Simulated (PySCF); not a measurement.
Consider n-propoxy radical, `CCC[O]` (C3H7O•, doublet). Coordinates in Å; atoms count from 1 in this order:
```
C    -1.3033   -0.0141   -0.0671
C     0.0984   -0.5987   -0.1355
C     1.1782    0.4266    0.1784
O     2.4563   -0.0071    0.1401
H    -1.4352    0.8081   -0.7891
H    -1.5245    0.3887    0.9347
H    -2.0663   -0.7737   -0.2912
H     0.2950   -1.0138   -1.1378
H     0.2018   -1.4379    0.5721
H     1.1056    1.3118   -0.5018
H     1.0122    0.8989    1.1786
```

Energies: ωB97X-D3(BJ)/ma-def2-TZVP (PySCF, density fitting, integration grid level 2) on PBE0-D3(BJ)/ma-def2-SVP structures. The prefix ma- adds one diffuse s and one diffuse p function on all atoms but H. Thermal corrections: PBE0-D3(BJ)/ma-def2-SVP frequencies, unscaled, ideal gas at 298.15 K and 1 bar, quasi-RRHO entropy.

**Question.** What are the vertical and the adiabatic electron affinity for forming the singlet anion?

**Answer.** 1.43 eV vertical and 1.58 eV adiabatic, the latter with zero-point energy.

**Question.** What reduction potential follows in acetonitrile (IEF-PCM), given that Fc+/Fc comes at 4.54 V absolute with this functional and basis?

**Answer.** In the gas phase −ΔG of reduction is 1.557 eV, and solvation is -15.5 kJ/mol for the parent and -285.8 kJ/mol for the product, so the absolute potential is 4.36 V, or -0.18 V against Fc+/Fc. Fc+/Fc in acetonitrile, 4.54 V, is ωB97X-D3(BJ)/ma-def2-TZVP on PBE0-D3(BJ)/def2-SVP structures with GFN2-xTB thermal terms. Benchmark calculations put it near 5.0 V in acetonitrile and DMSO, so it is about 0.5 V low, and the value against it can read up to that much too high. The solvent is electrostatics only, on gas-phase structures; the absolute scale refers to an electron at rest in vacuum.

The PySCF run behind this (11 atoms in its input) took 10 min (wall time) on one thread of Arm Neoverse V1, with a peak memory of 0.64 GiB. The host was shared with other jobs.
